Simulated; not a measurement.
## Ligand exchange: C5H12 + BH(CH3)(NH2) → C4H11N + BH(CH3)2

Species: C5H12 (isopentane) `CCC(C)C`, singlet; BH(CH3)(NH2), singlet; C4H11N `CC(C)CN`, singlet; BH(CH3)2, singlet. The partners trade CH3 for NH2: C–CH3 and B–NH2 bonds give way to C–NH2 and B–CH3.

Shapes, held fixed at every level: PBE0-D4/def2-TZVP. Flexible molecules stand in one conformer, not always the lowest. Programs: an electronic-structure code. Electronic energies: no zero-point or thermal term.

Q: Estimate ΔE of this reaction.

A: The highest level, CCSD(T)/CBS estimate, gives ΔE = +165.7 kJ/mol; the levels span +160.7 to +174.9. The column of differences is taken from that level and isn't an error. No measured value is set beside it here. The CBS estimate extrapolates MP2 from def2-TZVPP and def2-QZVPP and adds CCSD(T) − MP2 in the triple-zeta set, cores frozen.

```
               level                    kind  ΔE (kJ/mol)  less CCSD(T)/CBS estimate
         HF/def2-SVP            Hartree–Fock       +163.6                       -2.1
       HF/def2-TZVPP            Hartree–Fock       +160.7                       -5.0
   PBE-D4/def2-TZVPP                     GGA       +162.0                       -3.7
  wB97M-V/def2-TZVPP  range-separated hybrid       +164.2                       -1.5
  wB97X-V/def2-TZVPP  range-separated hybrid       +161.3                       -4.4
       CCSD/def2-SVP   coupled cluster or CI       +174.9                       +9.2
  CCSD(T)/def2-TZVPP   coupled cluster or CI       +166.3                       +0.6
CCSD(T)/CBS estimate   coupled cluster or CI       +165.7                        0.0
```

Run times: 23 of the runs behind this (inputs of 9 to 17 atoms) needed 1.4 s to 16 min of wall time each (median 14 s), on 2 to 4 threads of AMD EPYC 7R13 (where recorded), plus one NVIDIA H100 GPU for 5 of the runs. Some hosts and some GPUs were shared with other jobs. The program was a development build.
